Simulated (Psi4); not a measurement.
**C2HFN+ (SMILES Fc1[cH+]n1): HF/6-311G(d,p) (sweep point 6)**

What is the vertical ionisation energy of C2HFN+ at HF/6-311G** (sweep point 6)? 

Program for the calculation: Psi4 1.11.

### 1 Starting point

C2HFN+: 5 atoms, total charge +1, spin state singlet. SMILES: `Fc1[cH+]n1`. The shape is that of a GFN2-xTB optimisation.

Bond lengths: F1–C2 1.237 Å, C2–C3 1.374 Å, C2–N4 1.339 Å, C3–N4 1.333 Å, C3–H5 1.083 Å. Angles: F1–C2–C3 154.3°, F1–C2–N4 146.9°, C3–C2–N4 58.8°, C2–C3–N4 59.3°, C2–N4–C3 61.9°, C2–C3–H5 155.9°, N4–C3–H5 144.8°.

### 2 The energy at HF/6-311G(d,p) (sweep point 6)

Contents of calc.dat:

```
memory 1.6 GB

molecule geom {
  1 1
  F      0.149560    -1.546570     1.034770
  C     -0.050600    -0.614570     0.246480
  C      0.095300     0.673310    -0.210680
  N     -0.656780    -0.204000    -0.874210
  H      0.462520     1.691830    -0.196360
  units angstrom
  symmetry c1
}

set basis 6-311G**
set puream true
set scf_type pk

e_tot = energy('scf')
```

Run with:

```sh
$ psi4 -i calc.dat -o calc.out -n 1
```

calc.out, shortened:

```text
[...]
  Running in c1 symmetry.
[...]
  Nuclear repulsion =  102.200524174314381
[...]
  Multiplicity = 1
[...]
  Nalpha       = 14
  Nbeta        = 14
[...]
    Number of basis functions: 78
[...]
   @RHF iter   1:  -229.77273281660098    1.14275e-03   5.06837e-03 DIIS/ADIIS
[...]
   @RHF iter  10:  -229.85015775149208   -8.87917e-09   3.00014e-07 DIIS
[...]
    Orbital Energies [Eh]
    ---------------------
    Doubly Occupied:
       1A    -26.665781     2A    -15.958159     3A    -11.739146
       4A    -11.656630     5A     -2.009752     6A     -1.708480
       7A     -1.188427     8A     -1.164975     9A     -1.061032
      10A     -1.041127    11A     -1.021995    12A     -0.908629
      13A     -0.838627    14A     -0.764294
[...]
  @RHF Final Energy:  -229.85015775149208
   => Energetics <=
    Nuclear Repulsion Energy =            102.2005241743143813
    One-Electron Energy =                -508.6472709208335345
    Two-Electron Energy =                 176.5965889950270480
    Total Energy =                       -229.8501577514920768
[...]
 Multipole Moments:
 ------------------------------------------------------------------------------------
     Multipole            Electronic (a.u.)      Nuclear  (a.u.)        Total (a.u.)
 ------------------------------------------------------------------------------------
 L = 1.  Multiply by 2.5417464519 to convert [e a0] to [Debye]
 Dipole X            :          0.1740203            0.2936069            0.4676272
 Dipole Y            :         -1.5652220            3.0410754            1.4758534
 Dipole Z            :          1.0807380           -1.1565381           -0.0758001
 Magnitude           :                                                    1.5500207
[...]
```

Wall time 1.8 s (1 thread of Intel Xeon Platinum 8488C (Sapphire Rapids), shared host); peak memory 0.26 GiB.

### 3 Doublet [C2HFN]2+ at the same level

Contents of c2hfn.in:

```
memory 1600 MB

molecule {
  2 2
  F      0.149560    -1.546570     1.034770
  C     -0.050600    -0.614570     0.246480
  C      0.095300     0.673310    -0.210680
  N     -0.656780    -0.204000    -0.874210
  H      0.462520     1.691830    -0.196360
  units angstrom
  symmetry c1
}

set {
  basis     6-311G**
  reference uhf
  puream    true
  scf_type  pk
  maxiter   150
}

energy('hf')
```

Run with:

```sh
$ psi4 c2hfn.in c2hfn.out -n 1
```

c2hfn.out:

```text
[...]
  Running in c1 symmetry.
[...]
  Nuclear repulsion =  102.200524174314381
[...]
  Multiplicity = 2
[...]
  Nalpha       = 14
  Nbeta        = 13
[...]
    Number of basis functions: 78
[...]
   @UHF iter   1:  -228.98831747887488    7.85558e-01   6.64746e-03 ADIIS/DIIS
[...]
   @UHF iter  16:  -229.14848841112888   -4.71262e-08   9.04927e-07 DIIS
[...]
   @S^2 Observed:                8.148196095E-01
[...]
    Orbital Energies [Eh]
    ---------------------
    Alpha Occupied:
       1A    -26.960725     2A    -16.389105     3A    -12.103830
       4A    -12.013153     5A     -2.292034     6A     -2.086307
       7A     -1.547622     8A     -1.481943     9A     -1.410300
      10A     -1.330109    11A     -1.320502    12A     -1.268577
      13A     -1.199546    14A     -1.157467
    Alpha Virtual:
      15A     -0.530001    16A     -0.420341    17A     -0.308172
      18A     -0.256760    19A     -0.244463    20A     -0.150910
      21A     -0.133486    22A     -0.024883    23A     -0.003344
      24A      0.077783    25A      0.121431    26A      0.124254
[...]
  @UHF Final Energy:  -229.14848841112888
   => Energetics <=
    Nuclear Repulsion Energy =            102.2005241743143813
    One-Electron Energy =                -499.1525190370326754
    Two-Electron Energy =                 167.8035064515893851
    Total Energy =                       -229.1484884111288807
  UHF NO Occupations:
  HONO-2 :   12  A 1.9960522
  HONO-1 :   13  A 1.9724763
[...]
 Multipole Moments:
 ------------------------------------------------------------------------------------
     Multipole            Electronic (a.u.)      Nuclear  (a.u.)        Total (a.u.)
 ------------------------------------------------------------------------------------
 L = 1.  Multiply by 2.5417464519 to convert [e a0] to [Debye]
 Dipole X            :         -0.1858502            0.2936069            0.1077566
 Dipole Y            :         -0.8124364            3.0410754            2.2286390
 Dipole Z            :          0.1482384           -1.1565381           -1.0082997
 Magnitude           :                                                    2.4484917
[...]
```

It took 2.1 s on 1 thread of Intel Xeon Platinum 8488C (Sapphire Rapids), shared host; peak memory 0.26 GiB.

### 4 Results

Level: HF/6-311G** (sweep point 6).

| quantity | value |
| --- | --- |
| singlet C2HFN+: total energy | -229.85016 Eh |
| singlet C2HFN+: HOMO energy | -20.80 eV |
| singlet C2HFN+: LUMO energy | -4.82 eV |
| singlet C2HFN+: HOMO–LUMO gap | 15.98 eV |
| doublet [C2HFN]2+: total energy | -229.14849 Eh |
| doublet [C2HFN]2+: HOMO energy (highest over α and β) | -31.49 eV |
| doublet [C2HFN]2+: LUMO energy (lowest over α and β) | -17.15 eV |
| doublet [C2HFN]2+: ⟨S²⟩ | 0.815 |
| vertical ionisation energy (to the doublet dication) | 19.093 eV |

**Reading.** Removing an electron at fixed nuclei costs 19.09 eV (440 kcal/mol). −ε(HOMO) before ionisation, 20.80 eV, is 1.70 eV above this ionisation energy.
